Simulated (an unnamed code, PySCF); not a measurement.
Species: cyclobutene, C4H6, charge 0, multiplicity 1. 
Geometry from a B3LYP-D3(BJ)/def2-TZVP (unnamed code) optimisation:
```xyz
10

C     -0.0017    -0.6657     0.8139
C     -0.0072     0.6693     0.8108
C      0.0071    -0.7863    -0.6967
C      0.0006     0.7832    -0.7003
H     -0.0030    -1.4081     1.6015
H     -0.0146     1.4154     1.5951
H     -0.8760    -1.2487    -1.1428
H      0.8987    -1.2414    -1.1331
H      0.8885     1.2436    -1.1388
H     -0.8862     1.2362    -1.1485
```

Total electronic energies in hartree. Correlated levels leave the core frozen unless marked. No spin-orbit coupling. Non-relativistic. Basis-set limits of correlation are two-point, X^-3; Hartree-Fock from the larger set. [CCSD(T)-MP2]/basis is that difference in the basis named.

```csv
level,program,energy (Eh)
revPBE/def2-TZVPD,unnamed code,(withheld)
r2SCAN/def2-TZVPD,unnamed code,-155.92678
TPSSh-D4/def2-TZVPD,PySCF + dftd4,(withheld)
LC-wPBE-D4/def2-TZVPD,unnamed code + dftd4,-155.93020
B2PLYP/def2-TZVPD,unnamed code,-155.87542
MP2/6-31G,unnamed code,-155.18655
SCS-MP2/aug-cc-pVDZ,unnamed code,-155.47344
CCSD/STO-3G,unnamed code,-153.32627
"RI-MP2/CBS(cc-pVTZ,cc-pVQZ)+[CCSD(T)-MP2]/cc-pVTZ",unnamed code,-155.7574
```

Task: What belongs in the gaps?

Result: 
- revPBE/def2-TZVPD, energy (Eh): -155.98502
- TPSSh-D4/def2-TZVPD, energy (Eh): -156.05292
